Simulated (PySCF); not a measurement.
Several orderings of computed values.

All species are isolated and taken at one optimised geometry, non-relativistic unless stated; the electronic structure was computed with PySCF and density fitting.

The conformers computed, where there is a choice (atom-mapped SMILES and torsion angles):
- `[NH2:1][C:2](=[O:3])/[CH:4]=[CH:5]/[CH2:6][Cl:7]`: N1–C2–C4–C5 -175°, C4–C5–C6–Cl7 -112°, H–N1–C2–O3 -177°, H–N1–C2–O3 -3°
- `[CH3:1][CH2:2][C@@H:3]1[O:4][SiH2:5][O:6][C:7]1=[O:8]`: C1–C2–C3–O4 62°
- `[CH2:1]=[N:2]/[C:3](=[CH:4]\[Cl:5])[O:6][CH3:7]`: C1–N2–C3–C4 45°, N2–C3–O6–C7 5°
- `[CH:1]#[C:2][CH2:3][CH2:4][CH:5]([CH3:6])[CH3:7]`: C2–C3–C4–C5 59°, C3–C4–C5–C6 -173°
- `[CH3:1][CH2:2][SiH2:3][O:4][SiH3:5]`: C1–C2–Si3–O4 180°
- `[CH2:1]=[C:2]([Cl:3])[O:4]/[CH:5]=[CH:6]\[C:7](=[O:8])[OH:9]`: C1–C2–O4–C5 180°, C2–O4–C5–C6 180°, C5–C6–C7–O8 1°, H–O9–C7–C6 180°
- `[CH:1]#[C:2][c:3]1[n:4][cH:5][c:6]([S:7][CH3:8])[n:9][n:10]1`: C5–C6–S7–C8 180°

The conformers of `C1C[C@H]2C[C@@H](C1)C2`, `CCC1CC=CC1` and `C1C[C@H]2CC[C@@H]1C2` aren't listed.

(1) Rank by dipole moment, highest first (CAM-B3LYP/def2-SVPD at GFN2-xTB geometries).
A. `C(N)(/C=C/CCl)=O`
B. `C=N/C(=C\Cl)OC`
C. `CC[C@@H]1O[SiH2]OC1=O`
D. `FC(F)F`

(2) By how much do the two ends of that ranking differ?

(3) Rank by lowest singlet excitation, lowest first (TDDFT CAM-B3LYP/def2-SVPD at GFN2-xTB geometries).
A. `C(F)(F)F`
B. `C=C(Cl)O/C=C\C(=O)O`
C. `C=N/C(=C\Cl)OC`
D. `CC[SiH2]O[SiH3]`
E. `C#CCCC(C)C`

(4) Rank by static isotropic polarisability, lowest first (CAM-B3LYP/def2-SVPD at GFN2-xTB geometries).
A. `C1C[C@H]2C[C@@H](C1)C2`
B. `FC(F)F`
C. `O=C(O)/C=C\OC(=C)Cl`
D. `C1=CSCC1`
E. `C(CC#C)C(C)C`
F. `NC(=O)/C=C/CCl`
G. `CC[SiH2]O[SiH3]`

(5) Rank by electronic spatial extent ⟨r²⟩ about the centre of nuclear charge, highest first (CAM-B3LYP/def2-SVPD at GFN2-xTB geometries).
A. `O=C1O[SiH2]O[C@H]1CC`
B. `C#CCCC(C)C`
C. `[SiH3]O[SiH2]CC`
D. `n1c(C#C)ncc(n1)SC`

(6) Rank by HOMO–LUMO gap, highest first (CAM-B3LYP/def2-SVPD at GFN2-xTB geometries).
A. `C(=C/OC(=C)Cl)/C(O)=O`
B. `C1=CSCC1`
C. `CC(CCC#C)C`
D. `CCC1CC=CC1`
E. `FC(F)F`
F. `C1C[C@H]2CC[C@@H]1C2`
G. `CSc1cnc(C#C)nn1`
H. `C1C[C@H]2C[C@@H](C1)C2`

(7) By how much do the two ends of that ranking differ?

(8) Rank by HOMO energy, lowest first (CAM-B3LYP/def2-SVPD at GFN2-xTB geometries).
A. `NC(=O)/C=C/CCl`
B. `CC[SiH2]O[SiH3]`
C. `C=N/C(=C\Cl)OC`
D. `CSc1nnc(nc1)C#C`
E. `C#CCCC(C)C`

Results:

(1) A (4.27 D), C (3.36 D), B (2.25 D), D (1.67 D).

(2) By 2.60 D, between `NC(=O)/C=C/CCl` and `FC(F)F`.

(3) C (3.86 eV), B (5.00 eV), E (6.67 eV), D (7.16 eV), A (10.99 eV).

(4) B (18.3 au), D (64.2 au), A (74.9 au), F (77.6 au), G (79.2 au), E (81.6 au), C (92.6 au).

(5) D (1940 bohr²), C (1133 bohr²), A (1019 bohr²), B (978 bohr²).

(6) E (14.39 eV), F (10.87 eV), H (10.60 eV), C (10.37 eV), D (9.67 eV), B (8.36 eV), A (7.91 eV), G (7.04 eV).

(7) By 7.35 eV, between `FC(F)F` and `C#Cc1ncc(SC)nn1`.

(8) B (-9.41 eV), A (-9.18 eV), E (-9.06 eV), D (-8.11 eV), C (-7.41 eV).

Run times: 12 timed runs behind this (TDDFT CAM-B3LYP/def2-SVPD; inputs of 5 to 19 atoms) took 4 s to 2.1 min of wall time each (median 62 s), on one thread of various AMD EPYC, Arm Neoverse and Intel Xeon processors (where recorded). Some hosts were shared, so the times are rough.
